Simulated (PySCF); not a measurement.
Gas-phase reaction: 4 AlCH3 = 2 Al + C4H6 (cyclic) + 2 AlH3

Computed with PySCF and rigid-rotor harmonic-oscillator thermochemistry at 1 bar. † marks an energy on the PBE0/def2-TZVP geometry and frequencies; other levels use their own. MP2 and CCSD(T) freeze the core. 6-31G* has spherical d functions here. Open shells (unrestricted): Al (multiplicity 2, electronic degeneracy 6); the rest are closed-shell singlets. Spin-orbit splitting is ignored; it lowers the true energy and changes the entropy of Al. AlCH3, AlH3: computed as isolated molecules; such fragments, hydroxides, amides, oligomers or adducts are transient or little studied in the gas. MP2 isn't extrapolated to the basis-set limit; its ΔH°(298 K) is 307.4 kJ in def2-SVP and 346.3 kJ in def2-TZVPP. CCSD(T) isn't extrapolated to the basis-set limit; its ΔH°(298 K) is 326.8 kJ in def2-SVP and 358.4 kJ in def2-TZVPP. The harmonic model lacks anharmonicity and excited electronic states, which grow with temperature; levels with a mode under 35 cm⁻¹ are left out.

| level | ΔE electronic, kJ | ΔH°(298 K), kJ | ΔS°(298 K), J/K | ΔG°(600 K), kJ |
|---|---|---|---|---|
| CCSD(T)/def2-TZVPP† | 386 | 358 | 46 | 332 |
| HF/6-31G* | 260 | 230 | 51 | 199 |
| HF/def2-TZVP† | 260 | 233 | 46 | 206 |
| MP2/def2-TZVPP† | 374 | 346 | 46 | 320 |
| PBE/def2-SVP | 364 | 337 | 43 | 311 |
| PBE/def2-TZVP† | 390 | 363 | 46 | 336 |
| PBE0/def2-TZVP | 378 | 350 | 46 | 324 |
| r2SCAN/def2-TZVP† | 365 | 337 | 46 | 311 |
| ωB97M-V/def2-TZVP† | 411 | 383 | 46 | 357 |
ΔH° is lowest at HF/6-31G* and highest at ωB97M-V/def2-TZVP†. No reference value is set beside these.
